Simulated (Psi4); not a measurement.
**BH2F (SMILES BF): wB97X-D/def2-TZVPD (sweep point 7)**

What is the vertical ionisation energy of BH2F at wB97X-D/def2-TZVPD (sweep point 7)? 

The calculation is run with Psi4 1.11.

4 further runs of the same task are left out: 4 set aside as unsound or not needed.

## (1) The molecule

BH2F has 4 atoms, charge 0, and is taken as a singlet. SMILES: `BF`. The shape is that of a PBE0-D4/def2-TZVP optimisation.

Bond lengths: B1–F2 1.317 Å, B1–H3 1.197 Å, B1–H4 1.198 Å. Angles: F2–B1–H3 117.8°, F2–B1–H4 117.8°, H3–B1–H4 124.4°.

## (2) A single-point energy at wB97X-D/def2-TZVPD (sweep point 7)

Contents of input.dat:

```
memory 1600 MB

molecule molecule1 {
  0 1
  B     -0.027300    -0.004000    -0.030800
  F      1.061200    -0.296700     0.649900
  H     -1.012500    -0.649100     0.186200
  H      0.034200     0.889600    -0.825600
  symmetry c1
}

set {
  basis def2-TZVPD
  puream true
  scf_type pk
  dft_radial_points 150
  dft_spherical_points 974
}

E, wfn = energy("wb97x-d", return_wfn=True)
```

Launch:

```sh
$ psi4 -i input.dat -o output.dat -n 1
```

output.dat:

```text
[...]
  Running in c1 symmetry.
[...]
  Nuclear repulsion =   27.175758468175218
[...]
  Multiplicity = 1
[...]
  Nalpha       = 8
  Nbeta        = 8
[...]
    Number of basis functions: 95
[...]
   @RKS iter   1:  -125.91170529593633   -6.61413e-01   3.54501e-03 DIIS/ADIIS
[...]
   @RKS iter   7:  -125.94512176484474   -3.39273e-08   4.43484e-07 DIIS
[...]
    Orbital Energies [Eh]
    ---------------------
    Doubly Occupied:
       1A    -24.827201     2A     -6.917192     3A     -1.328156
       4A     -0.662909     5A     -0.576145     6A     -0.558227
       7A     -0.541733     8A     -0.416014
[...]
  @RKS Final Energy:  -125.94512176484474
   => Energetics <=
    Nuclear Repulsion Energy =             27.1757584681752178
    One-Electron Energy =                -227.3396312421997152
    Two-Electron Energy =                  84.8530119848491466
    DFT Exchange-Correlation Energy =     -10.6339235645513615
    Empirical Dispersion Energy =          -0.0003374111180256
    VV10 Nonlocal Energy =                  0.0000000000000000
    Total Energy =                       -125.9451217648447425
[...]
 Multipole Moments:
 ------------------------------------------------------------------------------------
     Multipole            Electronic (a.u.)      Nuclear  (a.u.)        Total (a.u.)
 ------------------------------------------------------------------------------------
 L = 1.  Multiply by 2.5417464519 to convert [e a0] to [Debye]
 Dipole X            :          1.6329656           -1.8791707           -0.2462051
 Dipole Y            :         -0.4392821            0.5054210            0.0661389
 Dipole Z            :          1.0214092           -1.1752995           -0.1538903
 Magnitude           :                                                    0.2977810
[...]
```

It took 17 s on 1 thread of AMD EPYC 7R13 (Zen 3), shared host; peak memory 0.96 GiB.

## (3) The doublet cation

Contents of input.inp:

```
memory 1.6 GB

molecule m {
  1 2
  B     -0.027300    -0.004000    -0.030800
  F      1.061200    -0.296700     0.649900
  H     -1.012500    -0.649100     0.186200
  H      0.034200     0.889600    -0.825600
  symmetry c1
}

set {
  basis def2-TZVPD
  reference uks
  puream true
  scf_type pk
  dft_radial_points 150
  dft_spherical_points 974
  maxiter 100
}

energy("wb97x-d")
```

Launch:

```sh
$ psi4 -i input.inp -o input.out -n 1
```

input.out:

```text
[...]
  Running in c1 symmetry.
[...]
  Nuclear repulsion =   27.175758468175218
[...]
  Multiplicity = 2
[...]
  Nalpha       = 8
  Nbeta        = 7
[...]
    Number of basis functions: 95
[...]
   @UKS iter   1:  -125.46038756509067   -2.10095e-01   2.38720e-03 DIIS/ADIIS
[...]
   @UKS iter   8:  -125.48511638486522   -5.44410e-08   9.06687e-07 DIIS
[...]
   @S^2 Observed:                7.562591835E-01
[...]
    Orbital Energies [Eh]
    ---------------------
    Alpha Occupied:
       1A    -25.198589     2A     -7.289862     3A     -1.679822
       4A     -1.010064     5A     -0.941577     6A     -0.907792
       7A     -0.892260     8A     -0.798937
    Alpha Virtual:
       9A     -0.277311    10A     -0.124335    11A     -0.104972
      12A     -0.077872    13A     -0.065896    14A     -0.023683
      15A     -0.021327    16A     -0.013150    17A     -0.013040
      18A      0.014842    19A      0.023407    20A      0.055123
      21A      0.064316    22A      0.069969    23A      0.090508
      24A      0.109836    25A      0.112114    26A      0.142108
[...]
  @UKS Final Energy:  -125.48511638486522
   => Energetics <=
    Nuclear Repulsion Energy =             27.1757584681752178
    One-Electron Energy =                -221.7546271396319355
    Two-Electron Energy =                  79.5066786147866225
    DFT Exchange-Correlation Energy =     -10.4125889170770982
    Empirical Dispersion Energy =          -0.0003374111180256
    VV10 Nonlocal Energy =                  0.0000000000000000
    Total Energy =                       -125.4851163848652220
[...]
 Multipole Moments:
 ------------------------------------------------------------------------------------
     Multipole            Electronic (a.u.)      Nuclear  (a.u.)        Total (a.u.)
 ------------------------------------------------------------------------------------
 L = 1.  Multiply by 2.5417464519 to convert [e a0] to [Debye]
 Dipole X            :          0.4929316           -1.8791707           -1.3862391
 Dipole Y            :         -0.1325396            0.5054210            0.3728815
 Dipole Z            :          0.3082946           -1.1752995           -0.8670049
 Magnitude           :                                                    1.6770202
[...]
```

Wall time 29 s (1 thread of AMD EPYC 7R13 (Zen 3), shared host); peak memory 0.96 GiB.

## (4) What came out

At wB97X-D/def2-TZVPD (sweep point 7):

| quantity | value |
| --- | --- |
| singlet BH2F: total energy | -125.94512 Eh |
| singlet BH2F: dipole moment | 0.76 D |
| singlet BH2F: HOMO energy | -11.32 eV |
| singlet BH2F: LUMO energy | 0.72 eV |
| singlet BH2F: HOMO–LUMO gap | 12.04 eV |
| singlet BH2F: dispersion energy | -0.89 kJ/mol |
| doublet cation: total energy | -125.48512 Eh |
| doublet cation: HOMO energy (highest over α and β) | -21.74 eV |
| doublet cation: LUMO energy (lowest over α and β) | -13.75 eV |
| doublet cation: dispersion energy | -0.89 kJ/mol |
| doublet cation: ⟨S²⟩ | 0.756 |
| vertical ionisation energy (to the doublet cation) | 12.517 eV |

What this shows: The vertical ionisation energy comes to 12.52 eV (289 kcal/mol). −ε(HOMO) before ionisation, 11.32 eV, is 1.20 eV below this ionisation energy.
